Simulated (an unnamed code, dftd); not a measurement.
Species: C4H6, charge 0, singlet. C4H6 (SMILES C1CC1=C).
B3LYP-D3(BJ)/def2-TZVP minimum from the unnamed code:
```
C
C 1 1.3155
H 2 1.0836 1 121.33
H 2 1.0836 3 117.34 1 180.00
C 1 1.4618 2 148.28 3 0.00
H 5 1.0841 1 118.81 2 -73.51
H 5 1.0841 6 114.33 1 -148.44
C 1 1.4618 2 148.28 3 180.00
H 8 1.0841 1 118.81 2 73.51
H 8 1.0841 9 114.33 1 148.44
```

Property: atomisation energy (electronic, to ground-state atoms), in kcal/mol. Radicals and triplets start from unrestricted determinants; spin-orbit coupling is neglected. Correlated methods leave the cores frozen. Rows without X2C or -DK are non-relativistic. CBS(X,Y): correlation extrapolated as X^-3, Hartree-Fock from the larger set. A bracket is a step between two methods taken in the basis named. The functionals are non-relativistic, so their misses hold any scalar relativity. '+ core + X2C': CCSD(T) terms for core correlation (cc-pwCVTZ) and scalar relativity (cc-pVTZ-DK). Where a partner has so few electrons that a lower coupled-cluster level is exact, that level stands in.

Compared with CCSD(T)/CBS(cc-pVTZ,cc-pVQZ) + [CCSDT(Q) - CCSD(T)]/cc-pVDZ + core + X2C (unnamed code).

### Question
Rank these levels by how close they come to it, closest first: PBE-D3(BJ)/def2-TZVPD (unnamed code + dftd3); MP2/CBS(cc-pVTZ,cc-pVQZ) (unnamed code); PBE0-D4/def2-TZVPD (unnamed code + dftd4); r2SCANh/def2-TZVPD (unnamed code); r2SCANh-D4/def2-TZVPD (unnamed code + dftd4).

### Answer
r2SCANh-D4/def2-TZVPD (992.1 kcal/mol, difference -2.0), r2SCANh/def2-TZVPD (991.2 kcal/mol, difference -2.9), PBE0-D4/def2-TZVPD (1005.2 kcal/mol, difference 11.1), MP2/CBS(cc-pVTZ,cc-pVQZ) (1006.2 kcal/mol, difference 12.1), PBE-D3(BJ)/def2-TZVPD (1021.8 kcal/mol, difference 27.7)
